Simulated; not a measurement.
Input

```yaml
crystal:
  lattice:
    - [-1.974244393, 1.9805260609, 1.5994654736]
    - [1.9805260609, -1.974244393, 1.5994654736]
    - [1.9682539214, 1.9682539214, -1.5918510367]
  atoms:
    - { symbol: Pa, position: [0.0, 0.0, 0.0] }
hamiltonian:
  xc: r2scan
  pseudopotentials:
    kind: paw
    paw:
      Pa: "pseudopotentials/Pa.paw"
basis:
  ecutwfc: 500
  fft_grid_basis: typed
kpoints:
  mp_grid: { grid: [3, 3, 3], shift: [0, 0, 0] }
magnetization:
  spin_polarized: false
scf:
  occupations: { method: fermi_dirac, width: 0.1 }
  lower_state_search: "off"
output:
  stress: true
  write_density: true
  write_potential: true
  elf: true
  volumetric_format: npy
```

Terminal output

```
band count auto-derived: 16, from the close of a first SCF at 11 (N_el = 13.0; filled up to band 7; 11 by the electrons, moments and atoms)
Engine: dft, x86_64-unknown-linux-gnu
Pseudopotentials: kind: paw
Pseudopotential: Pa, paw, valence charge 13, recommended cutoff 500 eV (meta_gga) 
Functional definition: r2SCAN
  parameter k0 = 0.174
  parameter k1 = 0.065
  parameter a1 = 4.9479
  exchange = r2scan_x(k0 = k0, k1 = k1, a1 = a1)
  correlation = r2scan_c
Crystal: 1 atoms, lattice volume = 24.940 Å³
Basis set: ecut = 500 eV, 637 PW (Γ), exchange–correlation on 96×96×96 points (64 copies of the dense FFT grid, shifted against one another)
Bands: 11, of which v1, the nominal top of the filled ones, is band 7 counted from 1 (6 counted from 0)
Symmetry: 4 space group operations
Space group: C2/m (ITA 12), of the structure as read, at distance tolerance 2.9e-5 Å
k-points: 10 of 27
Non-local potential: Pa, projectors of the file, l = 0: 3, l = 1: 2, l = 2: 2, l = 3: 3
PAW form: soft (Blöchl's): semilocal exchange-correlation on the pseudo side does not see the compensation charge
PAW frozen core: Pa, regenerated for the run's functional (the file was generated under x = pbe(κ = 0.804, μ = 0.2195149727645171), c = pbe(β = 0.06672455060314922))
PAW one-centre angular grid: Pa, 2702 points (default); XC on 160 Gauss nodes
Initial density: superposition of atomic densities (chi_scale 0.1, normalization cell)
Initial wavefunctions: pseudopotential atomic-orbital guess
Functional: x = r2scan, c = r2scan; τ floored in thin density (d = 2e-4 eV/Å³)
SCF iter   1: F=-13657.109062 eV  HF=-13657.938861 eV  |F-HF|=8.30e-1  |Δ(HF+E_count)|=         —  Δρ=6.36e-2  dr2=1.23e0  dr2_τ=1.65e-2  ethr=3.10e-3  ⟨swp⟩=4.8  Hψ=555  notcnv=0
SCF iter   2: F=-13657.603658 eV  HF=-13657.689885 eV  |F-HF|=8.62e-2  |Δ(HF+E_count)|=   2.49e-1  Δρ=2.39e-2  dr2=1.69e-1  dr2_τ=1.11e-2  ethr=3.10e-3  ⟨swp⟩=2.9  Hψ=287  notcnv=0
SCF iter   3: F=-13657.691418 eV  HF=-13657.684661 eV  |F-HF|=6.76e-3  |Δ(HF+E_count)|=   5.22e-3  Δρ=6.98e-3  dr2=7.17e-3  dr2_τ=1.69e-4  ethr=1.30e-3  ⟨swp⟩=3.1  Hψ=225  notcnv=0
SCF iter   4: F=-13657.693734 eV  HF=-13657.693998 eV  |F-HF|=2.63e-4  |Δ(HF+E_count)|=   9.34e-3  Δρ=2.78e-3  dr2=1.51e-3  dr2_τ=5.68e-5  ethr=5.51e-5  ⟨swp⟩=2.3  Hψ=256  notcnv=0
SCF iter   5: F=-13657.694240 eV  HF=-13657.694142 eV  |F-HF|=9.86e-5  |Δ(HF+E_count)|=   1.44e-4  Δρ=7.81e-4  dr2=6.39e-5  dr2_τ=2.28e-6  ethr=1.16e-5  ⟨swp⟩=2.5  Hψ=180  notcnv=0
SCF iter   6: F=-13657.694277 eV  HF=-13657.694273 eV  |F-HF|=4.04e-6  |Δ(HF+E_count)|=   1.31e-4  Δρ=2.47e-4  dr2=7.35e-6  dr2_τ=5.26e-7  ethr=4.92e-7  ⟨swp⟩=2.0  Hψ=171  notcnv=0
SCF iter   7: F=-13657.694281 eV  HF=-13657.694282 eV  |F-HF|=7.78e-7  |Δ(HF+E_count)|=   9.02e-6  Δρ=7.76e-5  dr2=1.16e-6  dr2_τ=6.90e-8  ethr=5.66e-8  ⟨swp⟩=2.0  Hψ=176  notcnv=0
SCF iter   8: F=-13657.694282 eV  HF=-13657.694282 eV  |F-HF|=4.36e-8  |Δ(HF+E_count)|=   2.35e-7  Δρ=2.76e-5  dr2=1.18e-7  dr2_τ=8.71e-9  ethr=8.95e-9  ⟨swp⟩=2.5  Hψ=187  notcnv=0
SCF iter   9: F=-13657.694282 eV  HF=-13657.694282 eV  |F-HF|=2.47e-10  |Δ(HF+E_count)|=   1.09e-8  Δρ=4.88e-6  dr2=3.36e-9  dr2_τ=1.09e-10  ethr=7.69e-10  ⟨swp⟩=5.9  Hψ=521  notcnv=0
SCF 1, on 11 bands, converged in 9 iterations: F = -13657.694282 eV; the run's SCF on all bands comes behind
The result of the SCF on 11 bands, without forces or a stress, told ahead of the SCF on all bands, whose result is the run's:
SCF converged after 9 iterations
Free energy (F): -13657.694282 eV
Harris-Foulkes:  -13657.694282 eV  (|F-HF|=2.47e-10)
Internal energy: -13657.607827 eV  (E = F + TS)
E sigma→0 (E₀):  -13657.651054 eV
Entropy (-TS):   -0.086455 eV (-86.455 meV/atom)
Fermi energy:    20.845862 eV
--- Per-component energies (eV) ---
  E_band       = 57.545816
  E_kinetic    = 250.362306
  E_local      = -287.277183  (includes V_loc(G=0)·N_el)
  E_nonlocal   = 192.350200
  E_hartree    = 94.147214
  E_xc         = -219.275288
  E_vxc        = -194.326560  (∫ρ·V_xc dr)
  E_paw        = -12487.476384  (= ΣΔE_a)
  E_vpaw       = -102.358974  (= ΣTr[D̂ρ^β])
  E_aug_tail   = 0.000002  (compensation charges beyond the density's cutoff)
  E_vtau       = 10.502201  (kinetic-family band-sum trace: ∫τ·v_τ [+ j·A + Jᵃ·Aᵃ] dr)
  E_ewald      = -1200.635639
  E_core_change = 0.196945  (= ΣΔE_core)
  E_smearing   = -0.086455  (= −TS)
  E_closure    = -0.000000  (closes the sum)
  Σ components = -13657.694282   (vs F -13657.694282, Δ=0.00e0)
--- Band table (eV; the first three rows and the last of 10) ---
  k-point 0: bands = ["-22.6934", "3.0795", "3.1102", "3.4233", "15.4377", "19.9692", "19.9843", "20.0225", "21.2301", "22.6726", "22.7043"]
  k-point 1: bands = ["-22.3467", "-0.0747", "2.7954", "3.2923", "17.1263", "19.8388", "20.4659", "21.5392", "21.9538", "22.0198", "22.8819"]
  k-point 2: bands = ["-22.1935", "-0.1548", "2.1654", "2.7058", "16.9882", "18.4483", "20.7318", "21.4025", "21.6410", "21.7485", "22.7703"]
  k-point 9: bands = ["-22.0429", "0.3854", "0.7393", "2.1447", "17.0596", "18.0838", "21.3080", "21.4996", "21.6616", "21.9809", "22.5629"]
Bands: 16, of which v1, the nominal top of the filled ones, is band 7 counted from 1 (6 counted from 0)
Initial density: handed on by an earlier stage of this run
iter 1 solved again at ethr=1.25e-8 eV; its pass at ethr=3.10e-3 eV (dr2=1.62e-6 eV) is discarded
SCF iter   1: F=-13657.694282 eV  HF=-13657.694282 eV  |F-HF|=5.22e-10  |Δ(HF+E_count)|=         —  Δρ=5.01e-6  dr2=3.64e-9  dr2_τ=1.10e-10  ethr=1.25e-8  ⟨swp⟩=3.5  Hψ=1331  notcnv=0
SCF iter   2: F=-13657.694282 eV  HF=-13657.694282 eV  |F-HF|=3.69e-10  |Δ(HF+E_count)|=  8.37e-11  Δρ=2.24e-6  dr2=5.35e-10  dr2_τ=5.93e-11  ethr=2.80e-11  ⟨swp⟩=9.4  Hψ=869  notcnv=0
SCF 2 converged in 2 iterations: F = -13657.694282 eV  dr2 = 5.35e-10
SCF converged after 11 iterations (9 of them on 11 bands)
Free energy (F): -13657.694282 eV
Harris-Foulkes:  -13657.694282 eV  (|F-HF|=3.69e-10)
Internal energy: -13657.607828 eV  (E = F + TS)
E sigma→0 (E₀):  -13657.651055 eV
Entropy (-TS):   -0.086453 eV (-86.453 meV/atom)
Fermi energy:    20.845893 eV
--- Per-component energies (eV) ---
  E_band       = 57.546116
  E_kinetic    = 250.362097
  E_local      = -287.275963  (includes V_loc(G=0)·N_el)
  E_nonlocal   = 192.349406
  E_hartree    = 94.146641
  E_xc         = -219.275319
  E_vxc        = -194.326616  (∫ρ·V_xc dr)
  E_paw        = -12487.475998  (= ΣΔE_a)
  E_vpaw       = -102.358625  (= ΣTr[D̂ρ^β])
  E_aug_tail   = 0.000002  (compensation charges beyond the density's cutoff)
  E_vtau       = 10.502201  (kinetic-family band-sum trace: ∫τ·v_τ [+ j·A + Jᵃ·Aᵃ] dr)
  E_ewald      = -1200.635639
  E_core_change = 0.196945  (= ΣΔE_core)
  E_smearing   = -0.086453  (= −TS)
  E_closure    = 0.000000  (closes the sum)
  Σ components = -13657.694282   (vs F -13657.694282, Δ=0.00e0)
--- Stress (GPa, compression-positive) ---
       -9.043835      -0.158599       0.018318
       -0.158599      -9.043835       0.018318
        0.018314       0.018314     -32.468913
  P = ⅓ Tr σ = -16.8522 GPa (-168.522 kbar)
--- Band table (eV; the first three rows and the last of 10) ---
  k-point 0: bands = ["-22.6934", "3.0796", "3.1102", "3.4233", "15.4377", "19.9693", "19.9843", "20.0225", "21.2301", "22.6726", "22.7044", "22.7165", "23.5858", "23.7591", "23.7658", "23.8107"]
  k-point 1: bands = ["-22.3466", "-0.0747", "2.7954", "3.2923", "17.1263", "19.8388", "20.4659", "21.5393", "21.9539", "22.0198", "22.8819", "22.9202", "23.1493", "23.6359", "24.5689", "26.5878"]
  k-point 2: bands = ["-22.1935", "-0.1548", "2.1655", "2.7058", "16.9882", "18.4483", "20.7319", "21.4025", "21.6410", "21.7485", "22.7703", "22.7794", "23.2059", "25.3790", "26.5189", "28.6513"]
  k-point 9: bands = ["-22.0429", "0.3854", "0.7393", "2.1447", "17.0597", "18.0838", "21.3081", "21.4997", "21.6616", "21.9809", "22.5630", "22.8144", "23.1515", "26.8247", "27.8427", "28.7143"]
```

Command:

```sh
dft run input.yaml --threads 2 --pin off --max-ram 5120MiB --backend cpu --events-out ev --progress --plain --runs-dir out
```

On 2 threads of Intel(R) Xeon(R) Platinum 8488C (Sapphire Rapids) (shared host) this took about 1.4 s of wall time and 2.2 s of CPU time, with 0.42 GiB at the peak.
